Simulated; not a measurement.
Born–Oppenheimer molecular dynamics of C₂H₇Al (10 atoms, charge 0, multiplicity 1). It starts at the highest image of a converged band. Of that band: Neighbouring images differ by up to 1.4 eV, so the band resolves the path poorly. A vibrational analysis at the climbing image gives one clearly imaginary mode, 1067i cm⁻¹: a first-order saddle point.

Method: RKS BLYP-D4/def2-SVPD.

```yaml
ensemble: NVE (velocity Verlet)
time_step: 0.5 fs
steps_asked: 200
starting_velocities_drawn_for: 300 K
seed: 2171
```

First frame:

```xyz
10
Properties=species:S:1:pos:R:3
Al 0.655 -0.080 -0.882
C 0.891 -0.064 1.454
H 0.144 -0.834 1.733
H 1.828 -0.222 2.015
H 0.507 0.959 1.649
H 1.971 -0.248 -0.003
C -1.314 0.106 -0.691
H -1.701 -0.819 -0.215
H -1.554 0.949 -0.011
H -1.843 0.253 -1.649
```

Question: How far do the bonds stretch over the last three quarters of this one trajectory? (Pairs bonded in most of those frames.)

Answer: 
```csv
bond,mean (Å),spread (Å),shortest,longest
Al1–C7,2.037,0.050,1.96,2.12
C2–H3,1.111,0.047,1.03,1.20
C2–H4,1.106,0.014,1.08,1.14
C2–H5,1.109,0.037,1.04,1.17
C7–H8,1.115,0.008,1.10,1.13
C7–H9,1.113,0.006,1.10,1.13
C7–H10,1.114,0.004,1.11,1.12
```

Pairs bonded in part of these frames only: Al1–H6 9 %, C2–H6 53 %.

Mean temperature of the second half: 1406 K. The conserved energy stayed within 2.2 meV per atom of its start (net change -0.56 meV per atom), so there is no drift, though single steps change it by up to 24 meV in the whole system, a sign of fast motions only just resolved. The kinetic energy rose, since the run started high on the potential surface and went downhill. It ends in pieces (CH3Al + CH4), so much of that is their flight and rotation, not heat. A run of 0.1 ps of so small a system gives no equilibrium averages. The orbitals stay closed-shell, which can raise the energy where a bond breaks towards radicals; this wasn't checked here.

Run time: 3.1 min on 4 threads of Arm Neoverse V2 (shared host), peak memory 0.14 GiB.
